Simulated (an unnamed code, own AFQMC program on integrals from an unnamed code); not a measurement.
**Breaking Al4–O3 in C4H9AlO, singlet**

```xyz
15

C    -2.0289   -1.9031    1.6380
C    -1.2982   -1.4074    0.6352
O    -0.5115   -0.3311    0.7410
Al    0.5462    0.5975   -0.2604
C     1.3935    2.0991    0.6406
C     0.7633    0.0420   -2.1202
H    -2.6481   -2.7862    1.4754
H    -2.0188   -1.4371    2.6261
H    -1.3211   -1.8902   -0.3553
H     1.9738    2.7392   -0.0422
H     0.6435    2.7303    1.1454
H     2.0796    1.7426    1.4278
H     1.1478   -0.9900   -2.1899
H    -0.2006    0.0514   -2.6574
H     1.4578    0.6926   -2.6750
```

Products: C$_{2}$H$_{6}$Al (doublet; CH3–Al–CH3) and C₂H₃O (doublet; CH2–CH–O), each relaxed with PBE0/def2-SVP like the molecule; electronic energies without zero-point terms. Determinants: RHF, UHF and ROHF in that order.

Basis def2-SVP. Only valence electrons are correlated. AFQMC by an in-house program on the Cholesky factors that the unnamed code writes for its CCSD(T) run. ph-AFQMC/CISD is guided by a CISD state made of CCSD amplitudes; releasing the constraint for a short imaginary time cuts its bias at the price of noise, slowly where states lie close. ± is one standard error of the sampling. The errors of all members are added in quadrature.

No full CI on the walks' own integrals is used here. The released AFQMC energy serves as the reference, which it does only where one determinant dominates, the energy is flat over the last release times and near the phaseless one (40 meV or 2 meV an electron, half that with transition metals). On small molecules, where full CI could be run and the noise was under 10 meV, such values lay within 10 meV of it in 19 cases of 20, a flattering rate, since the rule was set on those same cases; what remains of the bias isn't in the error bar. Each member takes its own surest rung, up to full CI.

Errors are counted within def2-SVP, not against nature.

Cautions: C₄H₉AlO (singlet): the released value is read at 0.60 1/Eh with a noise of 24 meV, more than in the cases checked (meV from the phaseless value at times in 1/Eh: -25 ± 17 at 0.20, 1 ± 18 at 0.40, -15 ± 24 at 0.60); C₂H₆Al (doublet): the released energies are still falling, so no released level is given (meV from the phaseless value at times in 1/Eh: -8 ± 6 at 0.24, -10 ± 5 at 0.50, -18 ± 6 at 1.00), though the last usable value meets CCSDT(Q) within the noise.

```tsv
level	bond energy (eV)
MP2	4.318
CCSD	4.162
```

(1) From these cheaper values, estimate the bond energy at the reference level in def2-SVP.

(1) 4.192 ± 0.024 eV (AFQMC with the constraint released in def2-SVP).

```tsv
level	bond energy (eV)	error against released AFQMC (eV)
HF	3.608	-0.584 ± 0.024
CCSD(T)	4.190	-0.002 ± 0.024
ph-AFQMC/CISD	4.195 ± 0.016	0.003 ± 0.029
```

Correlation beyond CCSD(T) changes it by less than twice the noise. The perturbative (T) step is worth +0.028 eV.

Released energies are given only where the last usable release times agree within the noise; a slower fall can still hide under it.

Timing on AMD EPYC 7R13 (Zen 3), for example: PBE/def2-SVP in the unnamed code (2 runs, 9 to 15 atoms), 1.8 to 5.5 s each on one thread; PBE0/def2-SVP in the unnamed code (2 runs, 9 to 15 atoms), 2.4 to 7 s each on one thread; CCSD(T)/def2-SVP in the unnamed code (2 runs, 9 to 15 atoms), 4 to 5.5 s each on one NVIDIA H100 GPU, with one thread; CCSDT(Q)/def2-SVP in the unnamed code (9 atoms), 42 s on one NVIDIA H100 GPU, with one thread. The hosts and some GPUs were shared with other jobs. The unnamed code was a development build.
